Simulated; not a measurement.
Results of PBE+SOC (PAW) for anti-La2O3-type Mg3Sb2.

Run with plane-wave cutoff 520 eV, 12×12×6 k mesh (along the axes of the cell as run), Fermi–Dirac smearing 0.01 eV, PAW data made under PBE.

Cell (relaxed at this level):

```cif
data_Mg3Sb2
_chemical_formula_sum 'Mg3 Sb2'
_space_group_name_H-M_alt 'P-3m1'
_space_group_IT_number 164
_space_group_name_Hall '-P 3 2"'
_cell_length_a 4.59582
_cell_length_b 4.59582
_cell_length_c 7.27309
_cell_angle_alpha 90.000
_cell_angle_beta 90.000
_cell_angle_gamma 120.000
loop_
_atom_site_label
_atom_site_type_symbol
_atom_site_symmetry_multiplicity
_atom_site_Wyckoff_symbol
_atom_site_fract_x
_atom_site_fract_y
_atom_site_fract_z
_atom_site_occupancy
Mg1 Mg 1 a 0.00000 0.00000 0.00000 1
Mg2 Mg 2 d 0.66667 0.33333 0.36764 1
Sb1 Sb 2 d 0.33333 0.66667 0.22581 1
```

Q: What does this level give for the bulk modulus B0 and pressure derivative B′ of the bulk modulus?

A: 
* **bulk modulus B0**: 41.5 GPa
* **pressure derivative B′ of the bulk modulus**: 4.4

The run finds no gap.

Note: the gap of the solid is closed in this run; this level leaves the solid without a gap, although one is measured; the bulk modulus comes from volumes at which shape and atoms were relaxed.

The computed numbers hold no vibrational or temperature effects.
